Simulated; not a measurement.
A nudged elastic band was laid between two geometries of ClH4NSi + H (8 atoms, charge 0, multiplicity 2).

Level of theory: UKS PBE0-D4/6-31G* in the program.

```json
{
 "movable images": "7",
 "climbing image": "yes",
 "spring": "5.0 eV/Å²",
 "optimiser": "quadratic models (default)",
 "start path": "through a guess of the saddle point",
 "force threshold": "0.05 eV/Å",
 "iteration limit": "60",
 "end points": "relaxed"
}
```

First end point:

```xyz
8
Properties=species:S:1:pos:R:3
Si -0.060 -0.050 -0.171
Cl 0.366 -0.197 1.865
H 1.250 0.112 -0.843
H -0.948 1.126 -0.313
N -0.852 -1.400 -0.864
H -1.824 -1.576 -0.647
H -0.347 -2.266 -1.000
H 0.032 0.122 5.259
```

Last end point:

```xyz
8
Properties=species:S:1:pos:R:3
Si 0.062 -0.088 -0.371
Cl 0.195 -0.049 3.410
H 1.171 0.146 -1.347
H -0.838 1.108 -0.336
N -0.878 -1.418 -0.986
H -1.769 -1.621 -0.550
H -0.399 -2.280 -1.218
H 0.074 0.074 4.684
```

Q: Which bonds break or form, and what moves?

A: Bonds broken: Si1–Cl2. Bonds formed: Cl2–H8. ClH4NSi + H becomes ClH + H4NSi.

Q: What energy profile does the band end with?

A: The forces met the threshold. The highest image is number 4 of 0 to 8, 0.85 eV above the first end and 0.39 eV above the last; the last end lies 0.46 eV above the first. A vibrational analysis at the climbing image gives one clearly imaginary mode, 451i cm⁻¹: a first-order saddle point.

```json
{"image": "0", "path coordinate (Å)": "0.00", "energy (eV)": "0.00", "Si1–Cl2 (Å)": "2.08", "Cl2–H8 (Å)": "3.43"}
{"image": "1", "path coordinate (Å)": "0.49", "energy (eV)": "0.00", "Si1–Cl2 (Å)": "2.08", "Cl2–H8 (Å)": "3.24"}
{"image": "2", "path coordinate (Å)": "0.98", "energy (eV)": "0.02", "Si1–Cl2 (Å)": "2.08", "Cl2–H8 (Å)": "2.73"}
{"image": "3", "path coordinate (Å)": "1.47", "energy (eV)": "0.17", "Si1–Cl2 (Å)": "2.10", "Cl2–H8 (Å)": "2.18"}
{"image": "4", "path coordinate (Å)": "1.96", "energy (eV)": "0.85", "Si1–Cl2 (Å)": "2.44", "Cl2–H8 (Å)": "1.49"}
{"image": "5", "path coordinate (Å)": "2.48", "energy (eV)": "0.58", "Si1–Cl2 (Å)": "2.96", "Cl2–H8 (Å)": "1.30"}
{"image": "6", "path coordinate (Å)": "3.00", "energy (eV)": "0.48", "Si1–Cl2 (Å)": "3.37", "Cl2–H8 (Å)": "1.29"}
{"image": "7", "path coordinate (Å)": "3.52", "energy (eV)": "0.46", "Si1–Cl2 (Å)": "3.75", "Cl2–H8 (Å)": "1.29"}
{"image": "8", "path coordinate (Å)": "4.04", "energy (eV)": "0.46", "Si1–Cl2 (Å)": "3.78", "Cl2–H8 (Å)": "1.29"}
```

Q: What is the geometry of the highest image?

A: 
```xyz
8
Properties=species:S:1:pos:R:3:forces:R:3
Si -0.132 -0.044 0.006 0.00 0.00 0.00
Cl 0.128 -0.092 2.436 0.00 0.00 0.00
H 1.253 0.132 -0.507 0.00 0.00 0.00
H -0.995 1.142 -0.246 0.00 0.00 0.00
N -0.835 -1.401 -0.791 0.00 0.00 0.00
H -1.823 -1.587 -0.675 0.00 0.00 0.00
H -0.312 -2.266 -0.850 0.00 0.00 0.00
H 0.333 -0.015 3.913 0.00 0.00 0.00
```

Q: What are the harmonic wavenumbers there?

A: 451i, 107, 235, 285, 388, 455, 493, 672, 773, 835, 898, 926, 1000, 1630, 2235, 2269, 3601, 3701 cm⁻¹.

The run took 2.6 min on 1 thread of AMD EPYC 9R45 96-Core Processor (Zen 5), on a shared host, peak memory 0.18 GiB.
